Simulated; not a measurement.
We consider antiferromagnetic bcc Cr, described by LC-ωPBE (PAW).

Settings: plane-wave cutoff 460 eV, 10×10×10 k mesh, Fermi–Dirac smearing 0.05 eV, spin-polarised with opposed moments, scalar-relativistic PAW data made under PBE.

Response to compression and expansion:

```csv
V (Å³/atom),P (GPa),direct gap at Γ (eV),smallest gap on the k mesh (eV)
12.827,8.30,11.515,4.026
13.231,3.46,11.536,3.927
13.583,-0.12,11.555,3.834
13.910,-2.99,11.573,3.742
14.249,-5.57,11.592,3.642
```

The fundamental gap (3.84 eV at the equilibrium volume, on the SCF mesh) lies elsewhere than Γ–Γ. Real chromium is a metal with much smaller moments: the gap, like the moments of about 3 μB per atom found here, is a failure of this long-range-corrected hybrid.

Note: the equilibrium volume is over a tenth larger than the published one, an overestimate that belongs to the large-moment state found at this level; the commensurate order stands in for chromium's spin-density wave, and the size of the moments varies much between levels; the collinear magnetic order is the start's and need not be the measured one.
